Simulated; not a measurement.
Rock-salt SrSe was calculated with LC-ωPBE (plane waves, PAW).

Numerical settings: plane-wave cutoff 460 eV, 8×8×8 k mesh, Fermi–Dirac smearing 0.01 eV, scalar-relativistic PAW data made under PBE.

Properties against volume:

| V (Å³/atom) | P (GPa) | direct gap at Γ (eV) | smallest gap on the k mesh (eV) |
|---|---|---|---|
| 28.937 | 2.65 | 8.848 | 7.562 |
| 29.882 | 0.91 | 8.660 | 7.645 |
| 30.460 | -0.02 | 8.550 | 7.691 |
| 31.222 | -1.12 | 8.412 | 7.746 |
| 31.983 | -2.08 | 8.280 | 7.795 |

The fundamental gap (7.69 eV at the equilibrium volume, on the SCF mesh) lies elsewhere than Γ–Γ.

Spin–orbit coupling is not included.
